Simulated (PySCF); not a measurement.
Predicted microwave data (CAM-B3LYP/def2-SVPD in PySCF (dipole) on a GFN2-xTB geometry, gas phase) for one isomer of C5H8S:

```
Rotational constants : A = 4470, B = 3151, C = 1986 MHz
Dipole components    : |μa| = 1.65 D, |μb| = 0.67 D, |μc| = 0.27 D
Inertial defect      : -19.00 u·Å²
κ                    : -0.06
```

Question: Which candidate fits, each taken in the one conformer that was computed?
A. `[CH3:1][CH2:2][CH2:3][CH:4]=[C:5]=[S:6]` with C1–C2–C3–C4 -65°, C2–C3–C4–C5 113°
B. `[CH:1]1=[CH:2][S:3][CH2:4][CH2:5][CH2:6]1` with C1–C2–S3–C4 -9°, C2–S3–C4–C5 42°, S3–C4–C5–C6 -68°, C4–C5–C6–C1 55°
C. `C[C@@H]1CCC1=S`

Answer: B. It is C1=CSCCC1, an asymmetric top, point group C1. The candidates at the same level (rigid rotor, commonest isotopes):

| SMILES | A (MHz) | B (MHz) | C (MHz) | μa (D) | μb (D) | μc (D) | Δ (u·Å²) | point group | rotor |
| --- | --- | --- | --- | --- | --- | --- | --- | --- | --- |
| CCCC=C=S | 6462 | 1291 | 1146 | 1.80 | 0.62 | 0.19 | -28.77 | C1 | near-prolate asymmetric top |
| C[C@@H]1CCC1=S | 4449 | 2411 | 1689 | 2.90 | 0.63 | 0.16 | -23.96 | C1 | asymmetric top |
| C1=CSCCC1 | 4470 | 3151 | 1986 | 1.65 | 0.67 | 0.27 | -19.00 | C1 | asymmetric top |

`CCCC=C=S` has B 59 % too low; `C[C@@H]1CCC1=S` has B 23 % too low. No structure here is proved a minimum.

Run times: 3 timed runs behind this (TDDFT CAM-B3LYP/def2-SVPD; inputs of 14 atoms) took 27 to 47 s of wall time each, on one thread of Arm Neoverse N1 (where recorded). Some hosts were shared, so the times are rough.
